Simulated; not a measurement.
Input (PBE0/STO-3G):

Input:
```yaml
crystal:
  periodic: [false, false, false]
  atoms:
    - {symbol: C, position_ang: [0.00053452, 0.00126565, 0.33943617]}
    - {symbol: H, position_ang: [0.00225136, 0.00533085, 1.42969220]}
    - {symbol: F, position_ang: [0.00598628, 1.25541479, -0.13307438]}
    - {symbol: F, position_ang: [1.08434551, -0.63379114, -0.12772827]}
    - {symbol: F, position_ang: [-1.09093829, -0.62305973, -0.12434282]}
basis:
  gaussian:
    orbitals: STO-3G
hamiltonian:
  xc: {name: PBE0}
```

Output:

```
WARN dft: RAYON_NUM_THREADS=4 ignored (pool sized by the plan → 4); use --threads N
Functional definition: PBE0
integrals: 0.01 GiB planned
311 factors; integrals over basis functions are off by at most 1.4e-5 eV
mean field: 0.08 GiB planned
mean field evaluation 1: about -9062.1986 eV, gradient 2.8e1 eV
mean field evaluation 2: about -9062.6720 eV, gradient 2.7e1 eV
mean field evaluation 4: about -9064.5838 eV, gradient 2.3e-1 eV
mean field evaluation 8: about -9064.6052 eV, gradient 4.7e-4 eV
mean field -9064.60519793 eV, -333.1180968138 hartree, gradient 1.8e-5 eV, S^2 0.000000; 0 other end points of the search recorded, 0 dependent functions left out
reference -9064.60520492 eV, -333.1180970708 hartree; 17, 17 occupied and 4, 4 virtual orbitals, 311 factors
Total energy: -9064.60520492 eV, -333.1180970708 hartree
```
